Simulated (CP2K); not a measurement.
# SVWN5/cc-pVDZ run of C2H5NS (SMILES [H]/N=C(/C)S)

What is the energy change on altering one bond length of C2H5NS at SVWN5/cc-pVDZ? 

Program for the calculation: CP2K 2026.2.

### 1 Starting point

C2H5NS: 9 atoms, total charge 0, spin state singlet. As SMILES, `[H]/N=C(/C)S`. The coordinates come from a PBE0-D4/def2-TZVP relaxation. This is one conformer, not always the lowest.

Bond lengths: C1–C2 1.494 Å, C2–N3 1.262 Å, C2–S4 1.781 Å, C1–H5 1.093 Å, C1–H6 1.093 Å, C1–H7 1.089 Å, N3–H8 1.019 Å, S4–H9 1.342 Å. Some angles: C1–C2–N3 121.1°, C1–C2–S4 116.7°, N3–C2–S4 122.2°, C2–C1–H5 110.6°, C2–C1–H6 110.6°, C2–C1–H7 108.9°, C2–N3–H8 112.9°, C2–S4–H9 97.8°, H5–C1–H6 107.8°, H5–C1–H7 109.5°.

### 2 The energy at SVWN5/cc-pVDZ

Input file job.inp:

```
&GLOBAL
   PROJECT job
   RUN_TYPE ENERGY
   PRINT_LEVEL MEDIUM
&END GLOBAL
&FORCE_EVAL
   METHOD Quickstep
   &DFT
      BASIS_SET_FILE_NAME ./cc_pvdz.basis
      POTENTIAL_FILE_NAME POTENTIAL
      &QS
         METHOD GAPW
         EPS_DEFAULT 1.0E-10
      &END QS
      &MGRID
         CUTOFF 280
         REL_CUTOFF 50
         NGRIDS 4
      &END MGRID
      &POISSON
         PERIODIC NONE
         POISSON_SOLVER MULTIPOLE
      &END POISSON
      &SCF
         SCF_GUESS ATOMIC
         EPS_SCF 1.0E-06
         MAX_SCF 50
         &OT
            MINIMIZER DIIS
            PRECONDITIONER FULL_ALL
         &END OT
         &OUTER_SCF
            EPS_SCF 1.0E-06
            MAX_SCF 10
         &END OUTER_SCF
      &END SCF
      &XC
         &XC_FUNCTIONAL
            &LDA_X
            &END LDA_X
            &LDA_C_VWN
            &END LDA_C_VWN
         &END XC_FUNCTIONAL
      &END XC
      &PRINT
         &MOMENTS
            PERIODIC F
            REFERENCE COM
            MAX_MOMENT 1
         &END MOMENTS
         &MO_CUBES
            NLUMO 3
            NHOMO -1
            WRITE_CUBE F
         &END MO_CUBES
         &LOWDIN ON
         &END LOWDIN
         &HIRSHFELD OFF
         &END HIRSHFELD
      &END PRINT
   &END DFT
   &SUBSYS
      &CELL
         ABC 9.7 10.9 9.6
         PERIODIC NONE
      &END CELL
      &COORD
         C      0.539700     0.823300    -0.338400
         C     -0.043800    -0.522700    -0.054500
         N      0.371500    -1.552400    -0.654500
         S     -1.341500    -0.591100     1.162800
         H      0.969200     1.255300     0.568800
         H     -0.231300     1.507700    -0.700900
         H      1.316700     0.718700    -1.094000
         H     -0.111800    -2.401800    -0.366400
         H     -1.380200     0.716700     1.459800
      &END COORD
      &TOPOLOGY
         &CENTER_COORDINATES
         &END CENTER_COORDINATES
      &END TOPOLOGY
      &KIND C
         BASIS_SET cc-pVDZ
         POTENTIAL ALL
         LEBEDEV_GRID 194
         RADIAL_GRID 100
      &END KIND
      &KIND N
         BASIS_SET cc-pVDZ
         POTENTIAL ALL
         LEBEDEV_GRID 194
         RADIAL_GRID 100
      &END KIND
      &KIND S
         BASIS_SET cc-pVDZ
         POTENTIAL ALL
         LEBEDEV_GRID 194
         RADIAL_GRID 100
      &END KIND
      &KIND H
         BASIS_SET cc-pVDZ
         POTENTIAL ALL
         LEBEDEV_GRID 194
         RADIAL_GRID 100
      &END KIND
   &END SUBSYS
&END FORCE_EVAL
```

On the command line:

```sh
$ OMP_NUM_THREADS=1 cp2k.psmp -i job.inp > job.out 2>&1
```

Output:

```text
CP2K| version string:                                       CP2K version 2026.2
[...]
 GLOBAL| Method name                                                        CP2K
[...]
 GLOBAL| Run type                                                         ENERGY
[...]
 DFT| Spin restricted Kohn-Sham (RKS) calculation                            RKS
 DFT| Multiplicity                                                             1
[...]
 DFT| Charge                                                                   0
[...]
 FUNCTIONAL| LDA_X:
[...]
 FUNCTIONAL| LDA_C_VWN:
[...]
 QS| Method:                                                                GAPW
[...]
 QS| Density cutoff [a.u.]:                                                140.0
[...]
 QS| Relative density cutoff [a.u.]:                                        25.0
[...]
                             - Atoms:                                          9
[...]
                             - Spherical basis functions:                     85
[...]
 Number of electrons:                                                         40
[...]
     1 OT DIIS     0.15E+00    0.6     0.33179611      -508.4121494011 -5.08E+02
[...]
     5 OT DIIS     0.15E+00    0.6     0.00000071      -529.5981209591 -6.51E-10
  *** SCF run converged in     5 steps ***
[...]
  Overlap energy of the core charge distribution:               0.00000565568198
  Self energy of the core charge distribution:               -285.02093190447408
  Core Hamiltonian energy:                                   -247.85175465004619
  Hartree energy:                                              88.61033817027656
  Exchange-correlation energy:                                -12.98003263646584
[...]
                     Mulliken Population Analysis
 #  Atom  Element  Kind  Atomic population                           Net charge
       1     C        1          6.080303                             -0.080303
       2     C        1          6.215967                             -0.215967
       3     N        2          7.108871                             -0.108871
       4     S        3         16.061105                             -0.061105
       5     H        4          0.911411                              0.088589
       6     H        4          0.911729                              0.088271
       7     H        4          0.917891                              0.082109
       8     H        4          0.895405                              0.104595
       9     H        4          0.897318                              0.102682
 # Total charge                             40.000000                  0.000000
[...]
  Dipole moment [Debye]
    X= -0.4706385E+00 Y=  0.1649391E+01 Z=  0.7793914E+00  Total=      1.8839965
[...]
 HOMO - LUMO gap [eV] :    5.072960
 ENERGY| Total FORCE_EVAL ( QS ) energy [hartree]           -529.598120959093421
[...]
```

It took 35 s on 1 thread of Arm Neoverse V1, shared host; peak memory 0.54 GiB.

### 3 The distorted shape

Input file molecule.inp:

```
&GLOBAL
  PROJECT_NAME molecule
  RUN_TYPE ENERGY
  PRINT_LEVEL MEDIUM
&END GLOBAL

&FORCE_EVAL
  METHOD Quickstep
  &DFT
    BASIS_SET_FILE_NAME ./cc_pvdz.basis
    POTENTIAL_FILE_NAME POTENTIAL
    CHARGE 0
    MULTIPLICITY 1
    &QS
      METHOD GAPW
      EPS_DEFAULT 1.0E-10
    &END QS
    &MGRID
      CUTOFF 280
      REL_CUTOFF 50
      NGRIDS 4
    &END MGRID
    &POISSON
      PERIODIC NONE
      POISSON_SOLVER MULTIPOLE
    &END POISSON
    &SCF
      SCF_GUESS ATOMIC
      EPS_SCF 1.0E-06
      MAX_SCF 40
      &OT ON
        MINIMIZER DIIS
        PRECONDITIONER FULL_ALL
      &END OT
      &OUTER_SCF
        EPS_SCF 1.0E-06
        MAX_SCF 5
      &END OUTER_SCF
    &END SCF
    &XC
      &XC_FUNCTIONAL
        &LDA_X
        &END LDA_X
        &LDA_C_VWN
        &END LDA_C_VWN
      &END XC_FUNCTIONAL
    &END XC
    &PRINT
      &MOMENTS
        PERIODIC F
        REFERENCE COM
        MAX_MOMENT 1
      &END MOMENTS
      &MO_CUBES
        NLUMO 5
        NHOMO -1
        WRITE_CUBE F
      &END MO_CUBES
      &LOWDIN ON
      &END LOWDIN
      &HIRSHFELD OFF
      &END HIRSHFELD
    &END PRINT
  &END DFT
  &SUBSYS
    &CELL
      ABC [angstrom] 10.3 10.9 10.2
      PERIODIC NONE
    &END CELL
    &COORD
      C      1.188554     0.857500    -0.947054
      C      0.605054    -0.488500    -0.663154
      N      1.020354    -1.518200    -1.263154
      S     -1.341500    -0.591100     1.162800
      H      1.618054     1.289500    -0.039854
      H      0.417554     1.541900    -1.309554
      H      1.965554     0.752900    -1.702654
      H      0.537054    -2.367600    -0.975054
      H     -1.380200     0.716700     1.459800
    &END COORD
    &TOPOLOGY
      &CENTER_COORDINATES
      &END CENTER_COORDINATES
    &END TOPOLOGY
    &KIND C
      BASIS_SET cc-pVDZ
      POTENTIAL ALL
      LEBEDEV_GRID 194
      RADIAL_GRID 100
    &END KIND
    &KIND N
      BASIS_SET cc-pVDZ
      POTENTIAL ALL
      LEBEDEV_GRID 194
      RADIAL_GRID 100
    &END KIND
    &KIND S
      BASIS_SET cc-pVDZ
      POTENTIAL ALL
      LEBEDEV_GRID 194
      RADIAL_GRID 100
    &END KIND
    &KIND H
      BASIS_SET cc-pVDZ
      POTENTIAL ALL
      LEBEDEV_GRID 194
      RADIAL_GRID 100
    &END KIND
  &END SUBSYS
&END FORCE_EVAL
```

On the command line:

```sh
$ OMP_NUM_THREADS=1 cp2k.psmp -i molecule.inp -o molecule.out
```

Output:

```text
CP2K| version string:                                       CP2K version 2026.2
[...]
 GLOBAL| Method name                                                        CP2K
[...]
 GLOBAL| Run type                                                         ENERGY
[...]
 DFT| Spin restricted Kohn-Sham (RKS) calculation                            RKS
 DFT| Multiplicity                                                             1
[...]
 DFT| Charge                                                                   0
[...]
 FUNCTIONAL| LDA_X:
[...]
 FUNCTIONAL| LDA_C_VWN:
[...]
 QS| Method:                                                                GAPW
[...]
 QS| Density cutoff [a.u.]:                                                140.0
[...]
 QS| Relative density cutoff [a.u.]:                                        25.0
[...]
                             - Atoms:                                          9
[...]
                             - Spherical basis functions:                     85
[...]
 Number of electrons:                                                         40
[...]
     1 OT DIIS     0.15E+00    0.6     0.32910736      -509.0044872256 -5.09E+02
[...]
     9 OT DIIS     0.15E+00    0.6     0.00000093      -529.5245921213 -1.79E-09
  *** SCF run converged in     9 steps ***
[...]
  Overlap energy of the core charge distribution:               0.00000563532409
  Self energy of the core charge distribution:               -285.02093190447408
  Core Hamiltonian energy:                                   -248.25531363596946
  Hartree energy:                                              89.00301699418273
  Exchange-correlation energy:                                -12.80531809502617
[...]
                     Mulliken Population Analysis
 #  Atom  Element  Kind  Atomic population                           Net charge
       1     C        1          6.100598                             -0.100598
       2     C        1          6.085527                             -0.085527
       3     N        2          7.073502                             -0.073502
       4     S        3         16.310290                             -0.310290
       5     H        4          0.891227                              0.108773
       6     H        4          0.891731                              0.108269
       7     H        4          0.901428                              0.098572
       8     H        4          0.840848                              0.159152
       9     H        4          0.904848                              0.095152
 # Total charge                             40.000000                  0.000000
[...]
  Dipole moment [Debye]
    X=  0.1855408E+01 Y=  0.1371385E+01 Z= -0.1484374E+01  Total=      2.7434649
[...]
 HOMO - LUMO gap [eV] :    1.606744
 ENERGY| Total FORCE_EVAL ( QS ) energy [hartree]           -529.524592121338287
[...]
```

Run time: 34 s. Hardware: 1 thread of Arm Neoverse V1, shared host; peak memory 0.6 GiB.

### 4 Results

At SVWN5/cc-pVDZ:

```
                                                         quantity          value
                                        first shape: total energy  -529.59812 Eh
                                       first shape: dipole moment         1.88 D
                                         first shape: HOMO energy       -6.03 eV
                                         first shape: LUMO energy       -0.96 eV
                                       first shape: HOMO–LUMO gap        5.07 eV
                                    distorted shape: total energy  -529.52459 Eh
                                   distorted shape: dipole moment         2.74 D
                                     distorted shape: HOMO energy       -5.13 eV
                                     distorted shape: LUMO energy       -3.52 eV
                                   distorted shape: HOMO–LUMO gap        1.61 eV
energy change with the C2–S4 bond stretched from 1.781 to 2.671 Å       2.001 eV
```

In words: One bond (distorted shape) is far stretched, which a spin-restricted single reference describes badly; a broken-symmetry solution may lie lower. With the C2–S4 bond stretched from 1.781 to 2.671 Å the energy rises by 2.00 eV (193 kJ/mol). The first shape isn't relaxed at this level, so the change isn't measured from a minimum. A restricted reference can't describe the breaking bond well at this length.
